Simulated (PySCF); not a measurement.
Job file and geometry (Å, from GFN2-xTB) of an NMR shielding run on N,N-dimethylaniline, C8H11N, GIAO PBE0/pcSseg-1 NMR shielding, non-relativistic, gas phase (PySCF); density fitting, a coarse starting grid and PySCF grid level 2 are the driver's defaults:

```
{"job": {"kind": "nmr", "xc": "PBE0", "basis": "pcSseg-1"}, "charge": 0, "multiplicity": 1}
C     -2.061429     0.949394    -0.716526
N     -1.327389    -0.017609     0.064408
C     -1.978240    -1.282518     0.310766
C      0.051950     0.046030     0.093098
C      0.741055     1.174319    -0.372060
C      2.117394     1.252420    -0.294558
C      2.860504     0.214290     0.238903
C      2.195471    -0.909094     0.697363
C      0.819404    -0.998353     0.626698
H     -3.127343     0.755451    -0.618263
H     -1.799487     0.913800    -1.781634
H     -1.873046     1.957422    -0.343952
H     -3.055929    -1.151444     0.238689
H     -1.752942    -1.631957     1.319923
H     -1.674386    -2.056522    -0.405666
H      0.206109     2.006386    -0.799873
H      2.614418     2.139054    -0.662381
H      3.936542     0.278589     0.292824
H      2.754940    -1.734426     1.114718
H      0.347255    -1.894556     0.994489
```

**Question.** What does the program print?

**Answer.** 
```
coarse grid: 16576 points
cycle   1  E = -365.6247941055  dE =  1.484e+00  |g| = 4.181e-01  |ddm| = 4.221e+00
cycle   2  E = -365.6170919629  dE =  7.702e-03  |g| = 4.711e-01  |ddm| = 1.033e+00
cycle   3  E = -365.6733960287  dE = -5.630e-02  |g| = 8.993e-02  |ddm| = 5.109e-01
cycle   4  E = -365.6750402839  dE = -1.644e-03  |g| = 4.263e-02  |ddm| = 1.345e-01
cycle   5  E = -365.6755125294  dE = -4.722e-04  |g| = 6.343e-03  |ddm| = 5.195e-02
cycle   6  E = -365.6755203446  dE = -7.815e-06  |g| = 2.914e-03  |ddm| = 7.712e-03
final grid: 159752 points
cycle   7  E = -365.7277642789  dE = -4.597e-05  |g| = 9.101e-03  |ddm| = 5.021e-02
cycle   8  E = -365.7277559991  dE =  8.280e-06  |g| = 1.074e-02  |ddm| = 2.052e-02
cycle   9  E = -365.7277854345  dE = -2.944e-05  |g| = 1.845e-03  |ddm| = 1.165e-02
cycle  10  E = -365.7277863418  dE = -9.073e-07  |g| = 3.137e-04  |ddm| = 2.007e-03
cycle  11  E = -365.7277863616  dE = -1.979e-08  |g| = 1.451e-04  |ddm| = 3.661e-04
cycle  12  E = -365.7277863662  dE = -4.664e-09  |g| = 3.918e-05  |ddm| = 1.752e-04
cycle  13  E = -365.7277863666  dE = -3.397e-10  |g| = 5.214e-06  |ddm| = 3.867e-05
converged SCF energy = -365.7277863666

GIAO shielding tensors (ppm)
atom      isotropic    diamagn.    paramagn.     s11        s22        s33       span
  0 C      144.434     246.075    -101.641    118.594    132.392    182.317     63.722
  1 N      201.080     331.353    -130.274    153.904    184.643    264.693    110.789
  2 C      144.300     246.117    -101.817    118.409    132.245    182.246     63.836
  3 C       33.938     253.985    -220.046    -42.741     -3.264    147.820    190.561
  4 C       72.064     255.768    -183.703    -20.367     60.476    176.084    196.451
  5 C       52.110     252.579    -200.469    -60.891     41.595    175.625    236.517
  6 C       65.867     254.702    -188.835    -39.891     58.486    179.004    218.895
  7 C       52.113     252.569    -200.456    -60.881     41.579    175.640    236.521
  8 C       72.062     255.747    -183.685    -20.426     60.559    176.052    196.478
  9 H       28.961      30.300      -1.339     23.817     28.387     34.678     10.861
 10 H       28.837      30.415      -1.578     25.380     25.772     35.358      9.979
 11 H       28.205      30.581      -2.376     23.447     26.362     34.807     11.360
 12 H       28.951      30.304      -1.353     23.802     28.404     34.647     10.845
 13 H       28.204      30.554      -2.351     23.510     26.256     34.844     11.334
 14 H       28.832      30.430      -1.598     25.358     25.837     35.302      9.943
 15 H       25.021      34.294      -9.273     19.929     24.314     30.820     10.891
 16 H       24.194      30.195      -6.001     20.676     24.628     27.278      6.603
 17 H       24.751      29.641      -4.890     21.426     25.922     26.904      5.478
 18 H       24.194      30.195      -6.001     20.677     24.627     27.277      6.601
 19 H       25.030      34.292      -9.261     19.953     24.317     30.822     10.870
```

**Question.** Turn these shieldings into chemical shifts. δ = σ(ref) − σ, references computed at the same level: $^{13}$C (σref 186.93), $^{1}$H (σref 31.72) against TMS; $^{15}$N (σref 267.73) vs NH3.

**Answer.** Averaging equivalent atoms: C 3: 153.0; C 5/7: 134.8; C 6: 121.1; C 4/8: 114.9; C 0/2: 42.6; N 1: 66.6; H 16/18: 7.52; H 17: 6.97; H 15/19: 6.69; H 9/10/11/12/13/14: 3.05 ppm. Experimental scales use liquid or dissolved standards, which lie at an offset from isolated NH3 (liquid NH3: subtract about 20 ppm).

Size and cost of the density-fitted run: 208 basis functions, 37 s wall time on 1 thread of an Arm Neoverse V2, shared host.
